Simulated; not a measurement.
# F2: interaction energy of a dimer with the counterpoise correction, by script

How strongly do two molecules of F2 bind, and how much of that is basis error? A script is to give the interaction energy of a dimer with the counterpoise correction; the system is F2.

Computed with an electronic-structure code through its Python package. Level of theory: MP2/cc-pVDZ.

**1. The structure**

Bond lengths: F1–F2 1.230 Å.

No structure file is read: the coordinates are typed or built in the script.

**2. The script**

run_dimer.py

```python
import logging
import sys

import dft

logging.basicConfig(stream=sys.stdout, format="%(name)s: %(message)s")
logger = logging.getLogger("f2")
logger.setLevel(logging.INFO)

FIRST = [
    ("F", (0.0, 0.0, -0.615)),
    ("F", (0.0, 0.0, 0.615)),
]
SECOND = [
    ("F", (-1.6718, 2.3653, 1.1973)),
    ("F", (-0.6625, 2.9581, 1.5753)),
]

def energy(atoms, ghosts=()):
    molecule = dft.Crystal.molecule()
    for symbol, xyz in atoms:
        molecule = molecule.atom(symbol, xyz)
    calc = (
        molecule.calculation()
        .basis(gaussian="cc-pVDZ")
        .correlation("mp2")
    )
    deck = calc.input()
    if ghosts:
        deck = deck.set(dft.key.basis.gaussian.ghost_atoms, [{"symbol": s, "position_ang": list(xyz)} for s, xyz in ghosts])
    return dft.Session.from_dict(deck).plan().execute().report["free_energy_ev"]


def main() -> None:
    both = energy(FIRST + SECOND)
    alone = energy(FIRST) + energy(SECOND)
    ghosted = energy(FIRST, SECOND) + energy(SECOND, FIRST)
    logger.info(f"dimer {both:.6f} eV")
    logger.info(f"interaction, uncorrected   {96.485332 * (both - alone):8.3f} kJ/mol")
    logger.info(f"interaction, counterpoise  {96.485332 * (both - ghosted):8.3f} kJ/mol")
    logger.info(f"basis-set superposition    {96.485332 * (alone - ghosted):8.3f} kJ/mol")


if __name__ == "__main__":
    main()
```

**3. What the engine is handed**

The engine receives this input (first run):

```yaml
crystal:
  periodic: [false, false, false]
  atoms:
    - { symbol: F, position_ang: [0.0, 0.0, -0.615] }
    - { symbol: F, position_ang: [0.0, 0.0, 0.615] }
    - { symbol: F, position_ang: [-1.6718, 2.3653, 1.1973] }
    - { symbol: F, position_ang: [-0.6625, 2.9581, 1.5753] }
basis:
  gaussian:
    orbitals: cc-pVDZ
correlation:
  method: mp2
```

**4. Running it**

Launch:

```bash
python run_dimer.py
```

Standard output:

```text
f2: dimer -10832.704004 eV
f2: interaction, uncorrected     -0.790 kJ/mol
f2: interaction, counterpoise     0.942 kJ/mol
f2: basis-set superposition       1.732 kJ/mol
```

It took 1.3 s on 1 thread of Arm Neoverse V1, shared host; peak memory 0.14 GiB.

**5. What changed from run to run**

The engine's inputs for some of the other runs:

Run 2, against run 1:

```diff
@@ -6,2 +5,0 @@
-    - { symbol: F, position_ang: [-1.6718, 2.3653, 1.1973] }
-    - { symbol: F, position_ang: [-0.6625, 2.9581, 1.5753] }
```

Run 3, against run 1:

```diff
@@ -4,2 +3,0 @@
-    - { symbol: F, position_ang: [0.0, 0.0, -0.615] }
-    - { symbol: F, position_ang: [0.0, 0.0, 0.615] }
```

Run 4, against run 1:

```diff
@@ -6,2 +5,0 @@
-    - { symbol: F, position_ang: [-1.6718, 2.3653, 1.1973] }
-    - { symbol: F, position_ang: [-0.6625, 2.9581, 1.5753] }
@@ -10,0 +9,3 @@
+    ghost_atoms:
+      - { symbol: F, position_ang: [-1.6718, 2.3653, 1.1973] }
+      - { symbol: F, position_ang: [-0.6625, 2.9581, 1.5753] }
```

**6. Run by run**

From the records of these 5 runs:

| run | system | ghost atoms | energy (eV) | iterations in all | CPU time (s) |
| --- | --- | --- | --- | --- | --- |
| 1 | F4 | not set | -10832.7040 | 14 | 0.26 |
| 2 | F2 | not set | -5416.3477 | 11 | 0.06 |
| 3 | F2 | not set | -5416.3481 | 11 | 0.06 |
| 4 | F2 | a list of 2 | -5416.3572 | 10 | 0.15 |
| 5 | F2 | a list of 2 | -5416.3566 | 10 | 0.16 |

Totals carry meaning only in balanced differences at one level of theory.

**7. What came out**

| quantity | value |
| --- | --- |
| interaction energy, uncorrected | -0.790 kJ/mol |
| interaction energy, counterpoise | 0.942 kJ/mol |
| runs compared | 5 |

**Reading.** The counterpoise correction turns the binding into repulsion: what looked like attraction was the basis set's error. Uncorrected it is -0.790 kJ/mol, with the counterpoise correction 0.942 kJ/mol; the difference, 1.73 kJ/mol, is the superposition error. The sign changes with the correction, so this basis doesn't settle it. Caveats:
- The dimer is a generated trial pose of unrelaxed monomers, not a minimum, so the figure is no binding energy, and the basis set is small.
